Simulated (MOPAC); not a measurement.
# C2ClF3 (chlorotrifluoroethylene): a chain of runs

Aim: the energy along one coordinate (PM6-ORG), then a saddle-point search (PM6-ORG), then a calculation of the kind “ts check”, then a reaction path (PM6-ORG) of C2ClF3 (chlorotrifluoroethylene). 

The calculation is run with MOPAC 23.2.5.

5 further runs of the same task are left out: 3 that didn't finish, 2 set aside as unsound or not needed.

### Step 1. Starting point

C2ClF3: 6 atoms, total charge 0, spin state singlet. As SMILES, `FC(F)=C(F)Cl`. The shape is that of a GFN2-xTB optimisation.

Bond lengths: F1–C2 1.321 Å, C2–F3 1.321 Å, C2–C4 1.332 Å, C4–F5 1.334 Å, C4–Cl6 1.708 Å. Angles: F1–C2–F3 111.5°, F1–C2–C4 124.9°, F3–C2–C4 123.6°, C2–C4–F5 120.5°, C2–C4–Cl6 124.2°, F5–C4–Cl6 115.3°.

### Step 2. An energy scan at PM6-ORG (scan count 13, scan kind torsion, scan relaxed yes, scan start -179.98) (run 1)

Input file job.mop:

```
PM6-ORG POINT=13 STEP=30 THREADS=1 AUX(PRECISION=6)
C2ClF3 charge 0

F     0.000000  0    0.000000  0    0.000000  0   0   0   0
C     1.321326  1    0.000000  0    0.000000  0   1   0   0
F     1.321480  1  111.546790  1    0.000000  0   2   1   0
C     1.331572  1  124.875930  1 -179.999190  1   2   1   3
F     1.334089  1  120.526940  1    0.016560  1   4   2   1
Cl    1.708264  1  124.210580  1 -179.980000 -1   4   2   1
```

Started as:

```
$ mopac job.mop
```

job.out:

```text
MOPAC v23.2.5
PM6-ORG CALCULATION RESULTS
[...]
          CARTESIAN COORDINATES
    NO.       ATOM           X           Y           Z
     1         F          0.0000      0.0000      0.0000
     2         C          1.3213      0.0000      0.0000
     3         F          1.8067      1.2291      0.0000
     4         C          2.0827     -1.0924     -0.0000
     5         F          1.5274     -2.3054     -0.0004
     6        Cl          3.7909     -1.0726      0.0005
           Empirical Formula: C2 F3 Cl  =     6 atoms
      MOLECULAR POINT GROUP   :   Cs
[...]
 CYCLE:     1 TIME:   0.012 TIME LEFT:  2.00D  GRAD.:    28.507 HEAT: -124.1183
[...]
 CYCLE:    39 TIME:   0.004 TIME LEFT:  2.00D  GRAD.:     0.752 HEAT: -124.6207
[...]
 * JOB ENDED NORMALLY *
[...]
```

Wall time 1.5 s (1 thread of AMD EPYC 7R43 (Zen 3), shared host).

### Step 3. A saddle-point search at PM6-ORG (run 2)

Input file mol.mop:

```
pm6-org cycles=150 gnorm=0.1 ts aux(precision=6) t=10m threads=1
C2ClF3

F      0.000000 1     0.000000 1     0.000000 1
C      1.298880 1     0.000000 1     0.000000 1
F      1.431660 1     1.361550 1     0.000000 1
C      2.398900 1    -0.438060 1     0.672560 1
F      2.814260 1    -1.671580 1     0.351170 1
Cl     2.817850 1    -0.089240 1     2.248130 1
```

Started as:

```
$ mopac mol.mop
```

mol.out:

```text
MOPAC v23.2.5
PM6-ORG CALCULATION RESULTS
[...]
 *  GNORM      - EXIT WHEN GRADIENT NORM DROPS BELOW 0.100
[...]
           Empirical Formula: C2 F3 Cl  =     6 atoms
      MOLECULAR POINT GROUP   :   C1
[...]
 CYCLE:     1 TIME:   0.074 TIME LEFT: 10.00M  GRAD.:   140.143 HEAT: -74.74851
[...]
 CYCLE:    31 TIME:   0.004 TIME LEFT: 10.00M  GRAD.:     0.071 HEAT: -84.29275
[...]
     SCF FIELD WAS ACHIEVED
[...]
          FINAL HEAT OF FORMATION =        -84.29275 KCAL/MOL =    -352.68087 KJ/MOL
          COSMO AREA              =        114.08 SQUARE ANGSTROMS
          COSMO VOLUME            =        101.21 CUBIC ANGSTROMS
          GRADIENT NORM           =          0.07057          =       0.02881 PER ATOM
          IONIZATION POTENTIAL    =         10.522929 EV
          HOMO LUMO ENERGIES (EV) =        -10.523 -2.287
          NO. OF FILLED LEVELS    =         18
          MOLECULAR WEIGHT        =        116.4702         POINT GROUP:  C1
[...]
                             CARTESIAN COORDINATES
   1    F        0.030572251     0.031026837     0.094242088
   2    C        1.316525383     0.129059665     0.155447961
   3    F        1.563912491     1.394581710     0.037588677
   4    C        2.066195158    -1.086240943     0.801965766
   5    F        3.072355092    -1.569575297     0.145117407
   6   Cl        2.693103365     0.091352325     2.136662819
           Empirical Formula: C2 F3 Cl  =     6 atoms
      MOLECULAR POINT GROUP   :   C1
[...]
              NET ATOMIC CHARGES AND DIPOLE CONTRIBUTIONS
  ATOM NO.   TYPE          CHARGE      No. of ELECS.   s-Pop       p-Pop       d-Pop
    1          F          -0.159062        7.1591     1.97333     5.18573
    2          C           0.570736        3.4293     1.40592     2.02334
    3          F          -0.176899        7.1769     1.97385     5.20305
    4          C           0.339611        3.6604     1.64104     2.01935
    5          F          -0.212899        7.2129     1.97162     5.24128
    6         Cl          -0.361488        7.3615     1.98374     5.36961     0.00815
 DIPOLE           X         Y         Z       TOTAL
 POINT-CHG.    -2.191    -1.180    -2.228     3.340
 HYBRID         0.648     1.465    -0.393     1.650
 SUM           -1.542     0.285    -2.621     3.054
[...]
 * JOB ENDED NORMALLY *
[...]
```

It took 0.3 s on 1 thread of AMD EPYC 7R43 (Zen 3), shared host.

Step by step:

| step | energy from the first frame kept (eV) | largest force (eV/Å) |
| --- | --- | --- |
| 0 | 0.0000 | 4.3748 |
| 2 | -0.7834 | 1.4442 |
| 4 | -0.3252 | 1.1456 |
| 6 | -0.2505 | 1.2395 |
| 8 | -0.0268 | 1.1096 |
| 10 | -0.2759 | 1.7904 |
| 12 | -0.3924 | 1.1274 |
| 14 | -0.4094 | 0.1822 |
| 16 | -0.4129 | 0.0636 |
| 18 | -0.4136 | 0.0320 |
| 20 | -0.4138 | 0.0196 |
| 22 | -0.4139 | 0.0127 |
| 24 | -0.4139 | 0.0099 |
| 26 | -0.4138 | 0.0082 |
| 28 | -0.4139 | 0.0053 |
| 30 | -0.4139 | 0.0021 |

After the run. Bond lengths: F1–C2 1.291 Å, C2–F3 1.295 Å, C2–C4 1.567 Å, C4–F5 1.295 Å, C4–Cl6 1.887 Å. Angles: F1–C2–F3 105.1°, F1–C2–C4 115.9°, F3–C2–C4 134.7°, C2–C4–F5 116.9°, C2–C4–Cl6 88.1°, F5–C4–Cl6 109.5°.

### Step 4. A calculation of the kind “ts check” at PM6-ORG (run 3)

Input file mol.mop:

```
PM6-ORG FORCETS AUX(PRECISION=9) THREADS=1
PM6-ORG ts_check

F 0.030572 1 0.031027 1 0.094242 1
C 1.316525 1 0.129060 1 0.155448 1
F 1.563912 1 1.394582 1 0.037589 1
C 2.066195 1 -1.086241 1 0.801966 1
F 3.072355 1 -1.569575 1 0.145117 1
Cl 2.693103 1 0.091352 1 2.136663 1
```

Started as:

```
$ mopac mol.mop
```

mol.out:

```text
MOPAC v23.2.5
PM6-ORG CALCULATION RESULTS
[...]
          CARTESIAN COORDINATES
    NO.       ATOM           X           Y           Z
     1         F          0.0306      0.0310      0.0942
     2         C          1.3165      0.1291      0.1554
     3         F          1.5639      1.3946      0.0376
     4         C          2.0662     -1.0862      0.8020
     5         F          3.0724     -1.5696      0.1451
     6        Cl          2.6931      0.0914      2.1367
           Empirical Formula: C2 F3 Cl  =     6 atoms
      MOLECULAR POINT GROUP   :   C1
[...]
 DIPOLE           X         Y         Z       TOTAL
 POINT-CHG.    -2.191    -1.180    -2.228     3.340
 HYBRID         0.648     1.465    -0.393     1.650
 SUM           -1.542     0.285    -2.621     3.054
          GRADIENT NORM =   0.05432
[...]
         ENERGY IS NOT MEANINGFULL. ZERO POINT ENERGY PRINTED
[...]
 * JOB ENDED NORMALLY *
[...]
```

Wall time 0.24 s (1 thread of AMD EPYC 7R43 (Zen 3), shared host).

### Step 5. A reaction path at PM6-ORG (path step 0.1 angstrom) (run 4)

Input file run.mop:

```
PM6-ORG X-PRIORITY=0.1 CYCLES=60 IRC=1* THREADS=1 AUX(PRECISION=6)
irc of C2ClF3

F      0.030572 1     0.031027 1     0.094242 1
C      1.316525 1     0.129060 1     0.155448 1
F      1.563912 1     1.394582 1     0.037589 1
C      2.066195 1    -1.086241 1     0.801966 1
F      3.072355 1    -1.569575 1     0.145117 1
Cl     2.693103 1     0.091352 1     2.136663 1
```

Started as:

```
$ mopac run.mop
```

run.out:

```text
MOPAC v23.2.5
PM6-ORG CALCULATION RESULTS
[...]
          CARTESIAN COORDINATES
    NO.       ATOM           X           Y           Z
     1         F          0.0306      0.0310      0.0942
     2         C          1.3165      0.1291      0.1554
     3         F          1.5639      1.3946      0.0376
     4         C          2.0662     -1.0862      0.8020
     5         F          3.0724     -1.5696      0.1451
     6        Cl          2.6931      0.0914      2.1367
           Empirical Formula: C2 F3 Cl  =     6 atoms
      MOLECULAR POINT GROUP   :   C1
[...]
 DIPOLE           X         Y         Z       TOTAL
 POINT-CHG.    -2.377    -0.778    -2.214     3.340
 HYBRID         0.738     1.450    -0.275     1.650
 SUM           -1.639     0.672    -2.489     3.055
          GRADIENT NORM =   0.08630
[...]
     POINT   POTENTIAL  +  ENERGY LOST   =   TOTAL      ERROR    REF%   MOVEMENT
       1     -84.29275      0.00000        -84.29275   0.00000     1   %  0.0000
[...]
     POINT   POTENTIAL  +  ENERGY LOST   =   TOTAL      ERROR    REF%   MOVEMENT
       1     -84.29275      0.00000        -84.29275   0.00000     1   %  0.0000
[...]
 * JOB ENDED NORMALLY *
[...]
```

It took 7.8 s on 1 thread of AMD EPYC 7R43 (Zen 3), shared host.

The path in brief:

| step | energy from the first frame kept (eV) |
| --- | --- |
| 0 | 0.0000 |
| 3 | 0.0229 |
| 6 | 0.0743 |
| 9 | 0.1538 |
| 12 | 0.2611 |
| 15 | 0.3944 |
| 18 | 0.5493 |
| 21 | 0.7213 |
| 24 | 0.9044 |
| 27 | 1.0944 |
| 30 | 1.2877 |
| 33 | 1.4859 |
| 36 | 1.6589 |
| 39 | 1.7424 |
| 42 | 1.7365 |
| 45 | 1.6867 |
| 48 | 1.6049 |
| 51 | 1.4992 |
| 54 | 1.3895 |
| 57 | 1.2951 |
| 60 | 1.2281 |
| 63 | 1.1924 |
| 64 | 1.1878 |

### Step 6. Results

```
                         quantity            value
run 1, PM6-ORG: heat of formation  -124.6 kcal/mol
    run 2, PM6-ORG: dipole moment           3.05 D
      run 2, PM6-ORG: HOMO energy        -10.52 eV
      run 2, PM6-ORG: LUMO energy         -2.29 eV
    run 2, PM6-ORG: HOMO–LUMO gap          8.24 eV
run 2, PM6-ORG: heat of formation   -84.3 kcal/mol
```
